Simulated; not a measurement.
Relaxation of C$_{2}$H$_{5}$NOS (10 atoms, charge 0, multiplicity 1), to a largest force component of 0.015 eV/Å in at most 40 steps.

Level of theory: RKS B3LYP-D4/6-31G* in the program.

```xyz
10
Properties=species:S:1:pos:R:3
N -1.209 -0.070 0.360
C 0.096 -0.423 -0.028
S 1.079 -0.519 1.447
C 0.787 0.604 -0.991
O 1.702 1.348 -0.539
H -1.186 0.885 0.836
H -1.730 0.215 -0.509
H 0.121 -1.377 -0.531
H 0.264 -1.292 2.176
H 0.379 0.698 -1.933
```

Problem. Where does it end, and by what steps?

Solution. The forces met the threshold. After 10 steps the energy has fallen by 0.625 eV; O5 moved furthest, 0.21 Å.

| step | energy less start (eV) | largest force component (eV/Å) | accepted |
| --- | --- | --- | --- |
| 0 | 0.0000 | 5.558 | yes |
| 1 | -0.4795 | 2.204 | yes |
| 2 | -0.4342 | 2.634 | no |
| 3 | -0.5866 | 0.506 | yes |
| 4 | -0.6174 | 0.260 | yes |
| 5 | -0.6226 | 0.120 | yes |
| 6 | -0.6245 | 0.057 | yes |
| 7 | -0.6251 | 0.044 | yes |
| 8 | -0.6253 | 0.018 | yes |
| 9 | -0.6254 | 0.015 | yes |
| 10 | -0.6254 | 0.010 | yes |

```xyz
10
Properties=species:S:1:pos:R:3
N -1.234 0.022 0.315
C 0.140 -0.370 0.017
S 1.143 -0.516 1.551
C 0.827 0.632 -0.905
O 1.841 1.240 -0.657
H -1.257 0.957 0.720
H -1.808 0.021 -0.528
H 0.103 -1.338 -0.499
H 0.287 -1.389 2.123
H 0.261 0.808 -1.850
```

Time of the run: 59 s on 1 thread of Arm Neoverse V1 (shared host), peak memory 0.18 GiB.
